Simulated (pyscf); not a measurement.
**Four-centre exchange: H₂S + acetylene (HC≡CH) -> H₂S + acetylene (HC≡CH)**

Gas phase, singlet surface, charge 0. Bonds broken: S1–H2, C4–H6. Bonds formed: S1–H6, H2–C4. Structures and frequencies: ωB97X-D3(BJ)/def2-SVP in PySCF. Correlated levels are frozen-core, on RHF or UHF. ΔMP2 is the change of the MP2 total energy from the triple- to the quadruple-zeta basis.

Transition state (Å):

```xyz
7

S      1.1367     0.9424     0.5818
H     -0.1260     0.2894    -0.7529
H      2.1294     1.7427     1.0421
C     -0.7791    -0.6015    -0.3082
C     -1.6842    -1.3316    -0.7287
H     -0.1837    -0.4857     0.7164
H     -2.4746    -1.9690    -1.0960
```

One imaginary mode, 793i cm⁻¹; descent along it reached the two sides named.

```
bond   change  reactant side (Å)  saddle  product side
-----  ------  -----------------  ------  ------------
S1–H2  breaks              1.347   1.950           3.6
C4–H6  breaks              1.077   1.191           2.8
S1–H6   forms                4.2   1.950         1.346
H2–C4   forms                2.7   1.191         1.077
```

Electronic energies relative to the separated reactants (kJ/mol):

```
level                             barrier  reaction energy  reverse barrier
--------------------------------  -------  ---------------  ---------------
ωB97X-D3(BJ)/def2-TZVP              308.2              0.0            308.2
PBE/def2-TZVP                       214.3              0.0            214.3
r²SCAN/def2-TZVP                    235.9              0.0            235.9
B3LYP-D3(BJ)/def2-TZVP              254.8              0.0            254.8
PBE0-D3(BJ)/def2-TZVP               254.6              0.0            254.6
M06-2X/def2-TZVP                    298.1              0.0            298.1
ωB97M-D3(BJ)/def2-TZVP              302.7              0.0            302.7
HF/def2-TZVP                        393.4              0.0            393.4
MP2/def2-QZVPP                      305.4              0.0            305.4
CCSD/def2-TZVPP                     319.3              0.0            319.3
CCSD(T)/def2-TZVPP                  284.5              0.0            284.5
CCSD(T)/def2-TZVPP + ΔMP2(QZVPP)    280.5              0.0            280.5
```

With CCSD(T)/def2-TZVPP + ΔMP2(QZVPP) energies and thermal terms (ideal gas, 1 atm, RRHO with modes under 100 cm⁻¹ raised to 100, one conformer, R ln 2 for rigid chiral ones), in kJ/mol:

```tsv
T (K)	ΔH‡	ΔG‡	ΔH	ΔG
298	270.5	308.2	0.0	0.0
600	271.0	346.4	0.0	0.0
900	273.0	383.6	0.0	0.0
1200	275.4	420.2	0.0	0.0
```

The same reactants have a lower exit, to H₂C=CH–SH (barrier +234.4 kJ/mol at ωB97M-D3(BJ), against +302.7 kJ/mol here). This is the saddle that the search found; another between the same sides may lie lower. One closed-shell reference is unstable to symmetry breaking; treat the single-reference values with care. The CCSD(T) − MP2 part came from the unnamed code, without density fitting, on the same reference. The largest closed-shell T1 diagnostic is 0.045, which may signal static correlation.
